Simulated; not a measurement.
Spectroscopic constants of ClO, multiplicity 2 (the spin of the measured ground state).

D_e counts from the fitted minimum to each atom's lowest state at the same level, without counterpoise.

Cores are frozen in the correlated methods.

Programs: an electronic-structure code (Gaussian orbitals).

**Question.** One of these levels gives 3.038 eV for the bond energy D_e. Which one is it?
A) CCSD/def2-QZVPP
B) SVWN5/def2-TZVPP
C) r2SCAN/def2-TZVPP

**Answer.** C, r2SCAN/def2-TZVPP. The others give 4.501 (SVWN5/def2-TZVPP), 2.402 (CCSD/def2-QZVPP)

The program is a first-principles code.
